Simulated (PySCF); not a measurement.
# TPSS/aug-cc-pVDZ run of Si2H6 (disilane)

Aim: the vertical singlet–triplet gap of Si2H6 (disilane) at TPSS/aug-cc-pVDZ, from 2 runs. The job is set up through a Python script.

The calculation is run with PySCF 2.14.0.

1 further run of the same task is left out (set aside as unsound or not needed).

### 1 The molecule

Si2H6 has 8 atoms, charge 0, and is taken as a singlet. As SMILES, `[SiH3][SiH3]`. Geometry: relaxed at PBE0-D4/def2-TZVP.

Bond lengths: Si1–Si2 2.338 Å, Si1–H3 1.488 Å, Si1–H4 1.488 Å, Si1–H5 1.488 Å, Si2–H6 1.488 Å, Si2–H7 1.488 Å, Si2–H8 1.488 Å. Some angles: Si1–Si2–H6 110.3°, Si1–Si2–H7 110.3°, Si1–Si2–H8 110.3°, Si2–Si1–H3 110.3°, Si2–Si1–H4 110.3°, Si2–Si1–H5 110.3°, H6–Si2–H7 108.7°, H6–Si2–H8 108.7°, H7–Si2–H8 108.7°, H3–Si1–H4 108.7°.

### 2 A single-point energy at TPSS/aug-cc-pVDZ

The input, run.py:

```python
from pyscf import gto, dft

mol = gto.M(
    atom=[
    ('Si', (-0.340500, 0.490200, -1.004900)),
    ('Si', (0.363500, -0.504400, 0.991000)),
    ('H', (0.833900, 0.948200, -1.794900)),
    ('H', (-1.112900, -0.483900, -1.821900)),
    ('H', (-1.208000, 1.664100, -0.717900)),
    ('H', (1.139000, 0.468600, 1.806300)),
    ('H', (1.228100, -1.680500, 0.704000)),
    ('H', (-0.811000, -0.959200, 1.782600)),
],
    verbose=4,
    charge=0,
    max_memory=1860,
    basis='aug-cc-pvdz',
)

mf = dft.RKS(mol)
mf.xc = 'tpss'
mf.grids.level = 5
mf.conv_tol = 1e-10
mf.kernel()
if not mf.converged:
    mf = mf.newton().run(mf.mo_coeff, mf.mo_occ)

energy = mf.e_tot
print(f'total energy: {energy:.8f} hartree')
```

The run is started by

```bash
$ OMP_NUM_THREADS=1 python run.py
```

The program printed:

```text
PySCF version 2.14.0

[... 73 lines left out ...]
converged SCF energy = -582.630234888073
total energy: -582.63023489 hartree
```

Wall time 33 s (1 thread of Arm Neoverse V2, shared host); peak memory 0.61 GiB.

### 3 The triplet at the same level

The input, input.py:

```python
from pyscf import gto, dft

mol = gto.Mole()
mol.atom = '''
Si      -0.340500       0.490200      -1.004900
Si       0.363500      -0.504400       0.991000
H        0.833900       0.948200      -1.794900
H       -1.112900      -0.483900      -1.821900
H       -1.208000       1.664100      -0.717900
H        1.139000       0.468600       1.806300
H        1.228100      -1.680500       0.704000
H       -0.811000      -0.959200       1.782600
'''
mol.verbose = 4
mol.spin = 2
mol.max_memory = 1860
mol.charge = 0
mol.basis = 'aug-cc-pvdz'
mol.build()

ks = dft.UKS(mol, xc='tpss')
ks.grids.level = 5
ks.conv_tol = 1e-10
ks.kernel()
if not ks.converged:
    ks = ks.newton().run(ks.mo_coeff, ks.mo_occ)

etot = ks.e_tot
print('E = %.10f Eh' % etot)
```

The run is started by

```bash
$ OMP_NUM_THREADS=1 python input.py
```

The program printed:

```text
PySCF version 2.14.0

[... 56 lines left out ...]
[... the frontier-level lines of each cycle are left out ...]
[... 15 lines left out ...]
[... 17 lines left out ...]
[... 17 lines left out ...]
[... 17 lines left out ...]
[... 17 lines left out ...]
[... 17 lines left out ...]
[... 5 lines left out ...]

cycle= 19 E= -582.393895059253  delta_E= -2.68e-08  |g|= 9.55e-06  |ddm|= 0.00884


cycle= 20 E= -582.393895059414  delta_E= -1.6e-10  |g|= 3.79e-06  |ddm|= 0.00148


cycle= 21 E= -582.393895059438  delta_E= -2.43e-11  |g|= 1.07e-06  |ddm|= 7.49e-05


Extra cycle  E= -582.393895059439  delta_E= -9.09e-13  |g|= 1.03e-06  |ddm|= 3.17e-05
converged SCF energy = -582.393895059439  <S^2> = 2.0055942  2S+1 = 3.0037271
E = -582.3938950594 Eh
```

Wall time 2.4 min (1 thread of Arm Neoverse V2, shared host); peak memory 0.64 GiB.

### 4 Outcome

Level: TPSS/aug-cc-pVDZ.

| quantity | value |
| --- | --- |
| singlet: total energy | -582.63023 Eh |
| singlet: dipole moment | 0.00 D |
| singlet: HOMO energy | -7.42 eV |
| singlet: LUMO energy | -0.42 eV |
| singlet: HOMO–LUMO gap | 6.99 eV |
| triplet: total energy | -582.39390 Eh |
| triplet: dipole moment | 0.00 D |
| triplet: HOMO energy (highest over α and β) | -1.47 eV |
| triplet: ⟨S²⟩ | 2.006 |
| vertical energy of the triplet above the singlet | 6.431 eV |

In words: At this shape the triplet lies 6.43 eV (621 kJ/mol) above the singlet.
